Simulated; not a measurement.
The cluster C₄H⁺, relaxed as a singlet with RKS PBE0-D4/def2-TZVP, starting from the GFN2-xTB geometry. Force threshold 0.02 eV/Å.

The restricted singlet is unstable towards broken spin symmetry at other levels; at PBE0-D4/def2-TZVP this wasn't settled. Another isomer (triplet) lies 0.55 eV lower at PBE0-D4/def2-TZVP; other spin states weren't run for this one.

Start:

```xyz
5

C     1.066    0.648    0.245
C     0.050    0.016    0.010
C    -1.855   -1.479   -0.320
C    -1.162   -0.486   -0.331
H     1.901    1.302    0.396
```

| step | energy (eV) | largest force component (eV/Å) | SCF passes |
| --- | --- | --- | --- |
| 1 | -4141.7434 | 9.039 | 25 |
| 2 | -4142.1944 | 2.441 | 39 |
| 3 | -4142.2759 | 0.930 | 97 |
| 4 | -4142.3196 | 0.356 | 116 |
| 5 | -4142.3225 | 0.128 | 93 |
| 6 | -4142.3230 | 0.037 | 115 |
| 7 | -4142.3231 | 0.012 | 50 |

Force components are those of the run's own axes.

End:

Cartesian coordinates in Å:
```
C 1.068 0.739 0.219
C 0.059 0.041 0.012
C -2.080 -1.439 -0.426
C -0.991 -0.686 -0.203
H 1.943 1.345 0.397
```

By distances, no bond broke or formed. The bond that changes most is C3–C4, from 1.21 to 1.34 Å (atoms count from 1).

No frequencies were taken in this run, so the end may be a saddle point.

Hardware: 4 threads of Arm Neoverse V1 on a shared host. Wall time 20 s.
